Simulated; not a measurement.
Job for the program: R-RI-MP2/aug-cc-pV(T+d)Z on CH3Cl (SMILES CCl) with ghost functions, monomers drawn apart or pushed together. Files ending in .json are basis or fitting sets from the Basis Set Exchange.

Input:
```yaml
crystal:
  periodic: [false, false, false]
  atoms:
    - {symbol: C, position_ang: [0.37277486, 0.18604860, 4.32230506]}
    - {symbol: Cl, position_ang: [-1.39517115, 0.51109613, 4.18650506]}
    - {symbol: H, position_ang: [0.76185615, 0.08724547, 3.31262582]}
    - {symbol: H, position_ang: [0.82563377, 1.02394857, 4.84355360]}
    - {symbol: H, position_ang: [0.49941534, -0.73116478, 4.88936468]}
basis:
  gaussian:
    orbitals: aug-cc-pV_T+d_Z.json
    fitting: {mean_field: def2-universal-JKFIT, correlation: aug-cc-pVTZ-RIFIT.json}
    ghost_atoms:
      - {symbol: N, position_ang: [0.27941773, 0.08280984, 0.00810242]}
      - {symbol: H, position_ang: [0.43855938, 0.86483503, -0.61656779]}
      - {symbol: H, position_ang: [0.13857952, -0.73979550, -0.56683603]}
      - {symbol: H, position_ang: [-0.58876023, 0.26029502, 0.50291554]}
magnetization: {spin_polarized: false}
correlation: {method: mp2, electrons: outside_noble_gas}
scf: {lower_state_search: off}
```

Problem. Predict the final total energy.

Solution. -499.5305 hartree.
